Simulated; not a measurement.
Results of G0W0@PBE (hard PAW, contour deformation) for 3C-SiC.

The cell has the measured lattice parameters. Conventional cell: a = 4.3580 Å, b = 4.3580 Å, c = 4.3580 Å, α = 90.00°, β = 90.00°, γ = 90.00°.

The quasiparticle gap at Γ at a fixed k mesh 2×2×2:

```tsv
response cutoff	value (eV)
200 eV, 244 empty bands	7.001
250 eV, 341 empty bands	7.008
300 eV, 449 empty bands	7.012
400 eV, 691 empty bands	7.016
```

Task: Taking the value to converge with the response cutoff E as E^(−3/2), extrapolate from the last two rows.

Result: With y = y∞ + c/w and weights w = 5196 and 8000 for the last two rows, y∞ = (w2 y2 − w1 y1)/(w2 − w1) = (8000 × 7.016 − 5196 × 7.012)/2804 = 7.023 eV, which lies 0.007 beyond the last row. Successive pairs of rows give 7.026, 7.025, 7.023. The limit also hangs on the law assumed, so its last digits aren't firm.

The other settings are not extrapolated, so this is the limit in one setting alone. The 2×2×2 mesh is far too coarse for the screening, so neither this limit nor the smallest gap below is a converged G0W0 gap of SiC.

At the last cutoff the smallest gap on this mesh is 1.67 eV, with an edge away from Γ.
